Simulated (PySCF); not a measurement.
# How the method moves the HOMO and LUMO of 2-chlorothiophene

Compound: 2-chlorothiophene, C4H3ClS.
Bonds: Cl1–C2, C2–C3 (aromatic), C3–C4 (aromatic), C4–C5 (aromatic), C5–S6 (aromatic), C2–S6 (aromatic). Hydrogens: H7 on C3; H8 on C4; H9 on C5.

Basis pcSseg-2 throughout (PySCF), one geometry. Isolated species at its PBE0-D3(BJ)/def2-SVP geometry, gas phase.

Problem. How do the orbital energies, the gap and the dipole change with the method?

Solution. 
```json
{"method": "BLYP", "kind": "GGA", "HOMO (eV)": "-5.57", "LUMO (eV)": "-1.50", "gap (eV)": "4.07", "μ (D)": "1.44", "SCF cycles": "17"}
{"method": "B97-D", "kind": "GGA", "HOMO (eV)": "-5.68", "LUMO (eV)": "-1.56", "gap (eV)": "4.12", "μ (D)": "1.49", "SCF cycles": "16"}
{"method": "OPBE", "kind": "GGA", "HOMO (eV)": "-5.75", "LUMO (eV)": "-1.58", "gap (eV)": "4.17", "μ (D)": "1.49", "SCF cycles": "17"}
{"method": "KT2", "kind": "GGA", "HOMO (eV)": "-5.75", "LUMO (eV)": "-1.61", "gap (eV)": "4.14", "μ (D)": "1.50", "SCF cycles": "17"}
{"method": "PBE", "kind": "GGA", "HOMO (eV)": "-5.75", "LUMO (eV)": "-1.65", "gap (eV)": "4.10", "μ (D)": "1.45", "SCF cycles": "17"}
{"method": "KT3", "kind": "GGA", "HOMO (eV)": "-5.75", "LUMO (eV)": "-1.61", "gap (eV)": "4.15", "μ (D)": "1.49", "SCF cycles": "17"}
{"method": "BP86", "kind": "GGA", "HOMO (eV)": "-5.84", "LUMO (eV)": "-1.73", "gap (eV)": "4.11", "μ (D)": "1.47", "SCF cycles": "17"}
{"method": "LDA", "kind": "LDA", "HOMO (eV)": "-5.94", "LUMO (eV)": "-1.85", "gap (eV)": "4.09", "μ (D)": "1.48", "SCF cycles": "16"}
{"method": "B3LYP", "kind": "global hybrid", "HOMO (eV)": "-6.57", "LUMO (eV)": "-1.00", "gap (eV)": "5.57", "μ (D)": "1.55", "SCF cycles": "14"}
{"method": "PBE0", "kind": "global hybrid", "HOMO (eV)": "-6.79", "LUMO (eV)": "-0.81", "gap (eV)": "5.98", "μ (D)": "1.59", "SCF cycles": "14"}
{"method": "mPW1PW91", "kind": "global hybrid", "HOMO (eV)": "-6.81", "LUMO (eV)": "-0.82", "gap (eV)": "5.98", "μ (D)": "1.59", "SCF cycles": "14"}
{"method": "HF", "kind": "Hartree–Fock", "HOMO (eV)": "-8.90", "LUMO (eV)": "2.61", "gap (eV)": "11.51", "μ (D)": "1.89", "SCF cycles": "12"}
```

The HOMO spans 3.33 eV, from BLYP down to HF, and the gap runs from 4.07 eV (BLYP) to 11.51 eV (HF). Over the methods BLYP (0 %), B97-D (0 %), OPBE (0 %), KT2 (0 %), PBE (0 %), KT3 (0 %), BP86 (0 %), LDA (0 %), B3LYP (20 %), PBE0 (25 %), mPW1PW91 (25 %), HF (100 %), a straight line through the gap against the share of exact exchange rises by 0.74 eV for each 10 % (correlation coefficient 1.000). The dipole ranges from 1.44 D (BLYP) to 1.89 D (HF). This basis has no diffuse functions.

The vertical ΔSCF ionisation energy at CAM-B3LYP/def2-SVPD is 8.83 eV; −ε(HOMO) comes closest to it with HF (8.90 eV).

Time and hardware: 13 timed runs behind this (inputs of 9 atoms) needed 20 to 51 s of wall time each (median 44 s), on one thread of Arm Neoverse V1 or Arm Neoverse V2. Among them: HF/pcSseg-2 NMR shielding, 20 s; mPW1PW91/pcSseg-2 NMR shielding, 29 s; B97-D/pcSseg-2 NMR shielding, 43 s; KT2/pcSseg-2 NMR shielding, 46 s; BP86/pcSseg-2 NMR shielding, 46 s; TDDFT CAM-B3LYP/def2-SVPD, 51 s. This isn't a like-for-like benchmark. The hosts were shared with other jobs, which can slow a run.
